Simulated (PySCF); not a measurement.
Compound: butylamine, C4H11N.
SMILES with atom numbers: `[CH3:1][CH2:2][CH2:3][CH2:4][NH2:5]` (hydrogens: H6, H7, H8 on C1; H9, H10 on C2; H11, H12 on C3; H13, H14 on C4; H15, H16 on N5)

An MMFF94s structure was refined with PySCF, PBE0-D3(BJ)/def2-SVP geometry optimisation, gas phase. Its MMFF94s values:

| coordinate | MMFF94s |
| --- | --- |
| C1–C2 | 1.520 Å |
| C1–H6 | 1.095 Å |
| C2–C3 | 1.529 Å |
| C2–H9 | 1.096 Å |
| C3–C4 | 1.528 Å |
| C3–H11 | 1.097 Å |
| C4–N5 | 1.458 Å |
| C4–H13 | 1.096 Å |
| N5–H15 | 1.019 Å |
| C1–C2–C3 | 111.5° |
| C2–C3–C4 | 111.2° |
| C3–C4–N5 | 110.3° |
| C1–C2–C3–C4 | 180° |
| C2–C3–C4–N5 | 180° |

Problem. How do these coordinates change at the PBE0-D3(BJ)/def2-SVP level?

Solution. 
| coordinate | PBE0-D3(BJ)/def2-SVP (Å or °) | change |
| --- | --- | --- |
| C4–H13 | 1.113 | +0.017 |
| C3–C4 | 1.519 | -0.009 |
| C2–H9 | 1.105 | +0.009 |
| C4–N5 | 1.450 | -0.008 |
| C1–H6 | 1.102 | +0.007 |
| C2–C3 | 1.522 | -0.007 |
| C3–H11 | 1.103 | +0.006 |
| C1–C2 | 1.520 | 0.000 |
| N5–H15 | 1.019 | 0.000 |
| C2–C3–C4 | 113.7 | +2.5 |
| C1–C2–C3 | 113.4 | +1.9 |
| C3–C4–N5 | 111.0 | +0.7 |
| C2–C3–C4–N5 | 178 | -2 |
| C1–C2–C3–C4 | 179 | -1 |

The energy falls by 5.6 kJ/mol over 4 energy and gradient evaluations, the largest force component goes from 0.0233 to 3.0e-04 Eh/bohr, and the atoms move by 0.034 Å rms after alignment. The bond that changes most is C4–H13 (sp3 carbon bound to nitrogen to methylene hydrogen), which lengthens by 0.017 Å. Bonds longer at the end by more than 0.005 Å: 9 of 15; shorter: 3. Rotational constants go from 18024, 1990, 1885 to 18169, 1971, 1869 MHz.

The run used 125 basis functions and 25 SCF cycles in all. The force-field search had found conformers at 0.0, 0.4, 0.7, 0.8, 1.1, 1.2, 2.6 kcal/mol (up to eight listed); the lowest was the start. On Arm Neoverse V1, one thread, no GPU (shared host), this took 21 s wall.

No frequency check. One conformer, not necessarily the lowest.

The values belong to the conformer `[CH3:1][CH2:2][CH2:3][CH2:4][NH2:5]`: C1–C2–C3–C4 179°, C2–C3–C4–N5 178°, H–N5–C4–C3 64°, H–N5–C4–C3 -179°.
